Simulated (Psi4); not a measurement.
**[B2H7]−: N12-D3(0)/cc-pVTZ-DK (sfX2C, density fitting)**

What is the electrostatic solvation energy at fixed shape (ddCOSMO, tetrahydrofuran) of [B2H7]− at N12-D3(0)/cc-pVTZ-DK (sfX2C, density fitting)? 

The results are computed with Psi4 1.11.

5 further runs of the same task are left out: 1 that didn't finish, 4 set aside as unsound or not needed.

**1. The system as given**

[B2H7]−: 9 atoms, total charge -1, spin state singlet. The shape is that of a GFN2-xTB optimisation.

Bond lengths: B1–H2 1.320 Å, H2–B3 1.317 Å, B1–H4 1.200 Å, B1–H5 1.200 Å, B1–H6 1.200 Å, B3–H7 1.200 Å, B3–H8 1.200 Å, B3–H9 1.200 Å. Some angles: B1–H2–B3 179.7°, H2–B1–H4 106.0°, H2–B1–H5 106.1°, H2–B1–H6 106.1°, H4–B1–H5 112.6°, H4–B1–H6 112.6°, H5–B1–H6 112.7°, H2–B3–H7 106.1°, H2–B3–H8 106.1°, H2–B3–H9 106.2°.

**2. A single-point energy at N12-D3(0)/cc-pVTZ-DK (sfX2C, density fitting)**

Input file b2h7.xyz:

```xyz
9
B2H7
B      0.998980     0.432440    -0.745020
H     -0.001410     0.003060     0.001110
B     -0.997930    -0.431900     0.744300
H      0.693930     1.535020    -1.106020
H      1.967190     0.430160    -0.036430
H      1.091060    -0.342710    -1.656210
H     -1.902880    -0.657850    -0.011110
H     -1.250220     0.453020     1.515040
H     -0.598710    -1.421240     1.294350
```

Input file job.py:

```python
import psi4

psi4.set_memory('1600 MB')
psi4.set_num_threads(1)
psi4.core.set_output_file('output.dat', False)

with open('b2h7.xyz') as f:
    atoms = ''.join(f.readlines()[2:])
geom = psi4.geometry('-1 1\n' + atoms + 'symmetry c1')

psi4.set_options(dict(basis='cc-pVTZ-DK', scf_type='df', relativistic='x2c'))

E, wfn = psi4.energy('N12-D3ZERO', molecule=geom, return_wfn=True)
print(f'total energy {E:.8f} hartree = {E * 27.211386:.5f} eV')
```

Run with:

```sh
$ python job.py
```

output.dat:

```text
[...]
  Running in c1 symmetry.
[...]
  Nuclear repulsion =   31.711539736682294
[...]
  Multiplicity = 1
[...]
  Nalpha       = 9
  Nbeta        = 9
[...]
    Number of basis functions: 158
[...]
    WARNING: The X2C and Dirac Hamiltonians have substatially different eigenvalues!
             This is probably caused by the recontraction of the basis set.
[...]
   @DF-RKS iter   1:   -53.58626839239947   -5.36883e-01   4.24007e-03 ADIIS/DIIS
[...]
   @DF-RKS iter   8:   -53.93949292838798   -1.49092e-07   4.44091e-08 DIIS
[...]
    Orbital Energies [Eh]
    ---------------------
    Doubly Occupied:
       1A     -6.343755     2A     -6.343414     3A     -0.296544
       4A     -0.227169     5A     -0.102269     6A     -0.084907
       7A     -0.084841     8A     -0.068669     9A     -0.068617
[...]
  @DF-RKS Final Energy:   -53.93949292838798
   => Energetics <=
    Nuclear Repulsion Energy =             31.7115397366822940
    One-Electron Energy =                -136.3803890402732577
    Two-Electron Energy =                  61.6511298832092507
    DFT Exchange-Correlation Energy =     -10.9186854879635256
    Empirical Dispersion Energy =          -0.0030880200427442
    VV10 Nonlocal Energy =                  0.0000000000000000
    Total Energy =                        -53.9394929283879847
[...]
 Multipole Moments:
 ------------------------------------------------------------------------------------
     Multipole            Electronic (a.u.)      Nuclear  (a.u.)        Total (a.u.)
 ------------------------------------------------------------------------------------
 L = 1.  Multiply by 2.5417464519 to convert [e a0] to [Debye]
 Dipole X            :          0.0078887           -0.0036593            0.0042294
 Dipole Y            :          0.0044840           -0.0018859            0.0025980
 Dipole Z            :         -0.0057895            0.0025223           -0.0032672
 Magnitude           :                                                    0.0059423
[...]
```

Standard output:

```text
total energy -53.93949293 hartree = -1467.76836 eV
```

It took 11 s on 1 thread of Intel Xeon Platinum 8488C (Sapphire Rapids), shared host; peak memory 1.1 GiB.

**3. A single-point energy at N12-D3(0)/cc-pVTZ-DK (sfX2C, density fitting, ddCOSMO tetrahydrofuran)**

b2h7.xyz is that of step 2.

Input file run_ase.py:

```python
import numpy as np
from ase.calculators.psi4 import Psi4
from ase.io import read

a = read('b2h7.xyz')
calc = Psi4(atoms=a, method='n12-d3zero', basis='cc-pVTZ-DK', memory='1600MB', num_threads=1, charge=-1, multiplicity=1, label='psi4-calc')
calc.psi4.set_options({'scf_type': 'df', 'relativistic': 'x2c', 'ddx': True, 'ddx_model': 'cosmo', 'ddx_solvent': 'tetrahydrofuran', 'ddx_radii_set': 'uff'})
a.calc = calc

print(f'energy: {a.get_potential_energy():.6f} eV')
```

Run with:

```sh
$ python run_ase.py
```

psi4-calc.dat:

```text
[...]
  Running in c1 symmetry.
[...]
  Nuclear repulsion =   31.711539736682294
[...]
  Multiplicity = 1
[...]
  Nalpha       = 9
  Nbeta        = 9
[...]
    Number of basis functions: 158
[...]
    WARNING: The X2C and Dirac Hamiltonians have substatially different eigenvalues!
             This is probably caused by the recontraction of the basis set.
[...]
   @DF-RKS iter   1:   -53.67704220988188   -6.27336e-01   4.17153e-03 DIIS/ADIIS
[...]
   @DF-RKS iter   8:   -54.01612191584415   -6.69318e-08   4.46680e-08 DIIS
[...]
    Orbital Energies [Eh]
    ---------------------
    Doubly Occupied:
       1A     -6.496592     2A     -6.496277     3A     -0.451758
       4A     -0.380779     5A     -0.256315     6A     -0.239076
       7A     -0.238676     8A     -0.222311     9A     -0.221964
[...]
  @DF-RKS Final Energy:   -54.01612191584415
   => Energetics <=
    Nuclear Repulsion Energy =             31.7115397366822940
    One-Electron Energy =                -136.4483605251072902
    Two-Electron Energy =                  61.7243779168710702
    DFT Exchange-Correlation Energy =     -10.9236186786862479
    Empirical Dispersion Energy =          -0.0030880200427442
    VV10 Nonlocal Energy =                  0.0000000000000000
    DD Solvation Energy =                 -0.0769723455612281
    Total Energy =                        -54.0161219158441455
[...]
 Multipole Moments:
 ------------------------------------------------------------------------------------
     Multipole            Electronic (a.u.)      Nuclear  (a.u.)        Total (a.u.)
 ------------------------------------------------------------------------------------
 L = 1.  Multiply by 2.5417464519 to convert [e a0] to [Debye]
 Dipole X            :          0.0082970           -0.0036593            0.0046376
 Dipole Y            :         -0.0043649           -0.0018859           -0.0062508
 Dipole Z            :         -0.0095877            0.0025223           -0.0070653
 Magnitude           :                                                    0.0105118
[...]
```

The script printed:

```text
energy: -1469.853545 eV
```

Wall time 21 s (1 thread of Intel Xeon Platinum 8488C (Sapphire Rapids), shared host); peak memory 1.1 GiB.

**4. Summary of results**

At N12-D3(0)/cc-pVTZ-DK (sfX2C, density fitting):

| quantity | value |
| --- | --- |
| gas phase: total energy | -53.93949 Eh |
| gas phase: HOMO energy | -1.87 eV |
| gas phase: LUMO energy | 4.56 eV |
| gas phase: HOMO–LUMO gap (to an unbound level, set by the basis) | 6.43 eV |
| gas phase: dispersion energy | -8.11 kJ/mol |
| ddCOSMO, tetrahydrofuran: total energy | -54.01612 Eh |
| ddCOSMO, tetrahydrofuran: HOMO energy | -6.04 eV |
| ddCOSMO, tetrahydrofuran: LUMO energy | 0.43 eV |
| ddCOSMO, tetrahydrofuran: HOMO–LUMO gap (to an unbound level, set by the basis) | 6.47 eV |
| ddCOSMO, tetrahydrofuran: dispersion energy | -8.11 kJ/mol |
| ddCOSMO, tetrahydrofuran: solvent term in the energy | -202.1 kJ/mol |
| energy change from gas to solvent at fixed shape | -2.085 eV |

**Reading.** The solvent model (ddCOSMO, tetrahydrofuran) lowers the energy by 2.09 eV (−48 kcal/mol) at the same shape. It holds the electrostatic part alone, without cavity or dispersion terms.
